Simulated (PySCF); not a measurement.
PySCF input:

```python
from pyscf import gto, scf, dft

mol = gto.M(
    atom='''
    P     0.00032744    0.00049281    0.06308582
    H    -0.03026407    1.34802484   -0.32583010
    H     1.18225281   -0.65296472   -0.31649250
    H    -1.15690038   -0.70245221   -0.30396469
    ''',
    basis='def2-tzvpd',
    charge=1,
    spin=1,
    verbose=4,
)

mf = dft.UKS(mol, xc='tpss').density_fit(auxbasis='def2-universal-jkfit')
mf.grids.level = 3
mf.conv_tol = 1e-9
mf.max_cycle = 100
mf.max_memory = 1500
mf.kernel()
if not mf.converged:
    mf = mf.newton()
    mf.kernel(mf.make_rdm1())
for _ in range(2):
    mo, _, stable, _ = mf.stability(return_status=True)
    if stable:
        break
    mf.kernel(mf.make_rdm1(mo, mf.mo_occ))
mf.analyze()
```

Task: What final total energy does it print?

Result: -342.82384 Eh (TPSS/def2-TZVPD).
